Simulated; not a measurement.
`CCC(C)(C)O` → 5 C• + 12 H• + O•  (atomization)

Isolated molecules relaxed with PBE0-D4/def2-TZVP; ΔE leaves out vibrations. CBS: MP2 limit from def2 TZ/QZ plus the TZ coupled-cluster correction, frozen cores. This one scheme is used for every species, atoms too. DFT in def2-TZVPP. B3LYP here is the variant with VWN-RPA as its local correlation; programs differ in this. No spin–orbit coupling; open shells (•) take unrestricted orbitals. Spin–orbit coupling would lower the free atoms: a little for C, O. One conformer a species, not always the lowest.

`CCC(C)(C)O`:

Cartesian coordinates in Å:
```
C 1.684 0.407 0.957
C 0.402 -0.398 1.074
C -0.572 -0.273 -0.095
C -1.074 1.155 -0.261
C 0.039 -0.781 -1.394
O -1.661 -1.117 0.277
H 2.310 0.252 1.838
H 1.488 1.480 0.884
H 2.273 0.114 0.085
H 0.637 -1.461 1.186
H -0.141 -0.107 1.979
H -1.524 1.508 0.670
H -1.834 1.202 -1.047
H -0.270 1.838 -0.543
H -0.705 -0.762 -2.197
H 0.384 -1.810 -1.273
H 0.881 -0.164 -1.715
H -2.317 -1.083 -0.425
```

```csv
level,ΔE (eV),difference from CCSD(T)/CBS
PBE-D4,74.99,1.24
r2SCAN-D4,73.82,0.07
PBE0-D4,74.05,0.30
B3LYP-D4,73.67,-0.08
ωB97X-V,73.76,0.01
ωB97M-V,73.89,0.14
r2SCAN,73.72,-0.03
PBE0,73.74,-0.01
B3LYP,73.08,-0.67
MP2/def2-TZVPP,72.94,-0.81
SCS-MP2/def2-TZVPP,72.69,-1.06
CCSD/def2-TZVPP,71.28,-2.47
HF/def2-QZVPP,55.12,-18.63
SCS-MP2/def2-QZVPP,73.74,-0.01
HF/CBS(def2),55.13,-18.62
MP2/CBS(def2),74.52,0.77
CCSD(T)/CBS,73.75,0
```

Largest T1 diagnostic among the species: 0.009.

From PBE to PBE0 (25 % exact exchange), in def2-TZVPP and without D4, ΔE moves by −0.88 eV: exact exchange takes away binding that semilocal exchange gives to molecules. In def2-TZVPP, CCSD(T) changes the Hartree–Fock value by +17.11 eV (the triples alone add +0.89 eV) and MP2 changes it by +17.88 eV; breaking electron pairs costs correlation energy, which Hartree–Fock lacks. The D4 term adds +0.59 eV with B3LYP and +0.31 eV with PBE0; it sums over pairs of atoms, weighted by their polarisabilities, and B3LYP, whose exchange is more repulsive, gets the larger term.

For atomizations the MP2-based limit and the directly extrapolated one differ by several kJ/mol either way, and by 10 to 25 for some Ge, Se and Sn compounds, so smaller differences from it don't rank the levels.

Wall times of runs on species here (18 atoms): PBE0-D4/def2-TZVPP single point, 1.9 s; PBE-D4/def2-TZVPP single point, 2.4 s; r2SCAN-D4/def2-TZVPP single point, 2.5 s; wB97M-V/def2-TZVPP single point, 3.6 s; MP2/def2-QZVPP single point, 4.3 s; CCSD(T)/def2-TZVPP single point, 9 s. They ran on one NVIDIA H100 GPU, with 2 threads of AMD EPYC 7R13. The hosts and some GPUs were shared, and the program was a development build.
